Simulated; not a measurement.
Isolated molecules relaxed with PBE0-D4/def2-TZVP; ΔE leaves out vibrations. CBS: MP2 limit from def2 TZ/QZ plus the TZ coupled-cluster correction, frozen cores. This one scheme is used for every species. Functionals use def2-TZVPP. B3LYP here is the variant with VWN-RPA as its local correlation; programs differ in this. HSE06 is defined as in plane-wave codes. Triplets are unrestricted, without spin–orbit coupling. One conformer a species, not always the lowest.

Reaction (formal loss of a carbene): `CC(=O)O` → `[CH2]` (triplet) + `O=CO`

```tsv
level	ΔE (kJ/mol)
CAM-B3LYP-D4	464.9
PBE-QIDH	463.5
revPBE	439.1
B3LYP	450.0
HSE06	460.8
CCSD(T)/def2-TZVPP	453.3
HF/def2-QZVPP	324.2
MP2/def2-QZVPP	472.5
```

Problem. What does CCSD(T)/CBS give? (An estimate is asked.)

Solution. The program gave: +465.6 kJ/mol. The listed levels differ from it by -0.7, -2.1, -26.5, -15.6, -4.8, -12.3, -141.4, 6.9 kJ/mol.

Largest T1 diagnostic among the species: 0.016.

From PBE to PBE0 (25 % exact exchange), in def2-TZVPP and without D4, ΔE moves by −5.3 kJ/mol. The D4 term adds +7.8 kJ/mol with B3LYP and +4.1 kJ/mol with PBE0; it sums over pairs of atoms, weighted by their polarisabilities, and B3LYP, whose exchange is more repulsive, gets the larger term.

CCSD(T)/CBS has its own doubt, a few kJ/mol and more with outer-core shells, so smaller differences from it don't rank the levels.

Wall times of runs on species here (3 to 8 atoms): PBE0-D4/def2-TZVPP single point (3 runs), 0.5 to 1.6 s each; B3LYP-D4/def2-TZVPP single point (3 runs), 0.66 to 2 s each; CCSD(T)/def2-TZVPP single point (3 runs), 1 to 15 s each; CCSD(T)/def2-QZVPP single point (2 runs), 5.5 s to 8 min each. They ran on 2 threads of AMD EPYC or AMD EPYC 7R13 (where recorded). Some hosts were shared with other jobs. The program was a development build.
